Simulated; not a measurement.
The gradient vanishes at this geometry of [formaldehyde]+ (point group Cs).

```xyz
4

C     -0.0967     0.0091    -0.2872
O      1.2580    -0.2078     0.1021
H     -0.7339    -0.8172     0.1149
H     -0.4274     1.0158     0.0702
```
Charge +1, spin multiplicity 4.

Problem. Minimum or saddle, according to r2SCAN/def2-TZVP, unrestricted?

Solution. Minimum. Modes (cm⁻¹): 704, 780, 979, 1158, 2800, 2846. At this level the state lies 114.3 kcal/mol above the end found at multiplicity 2. At this point <S²> = 3.76.
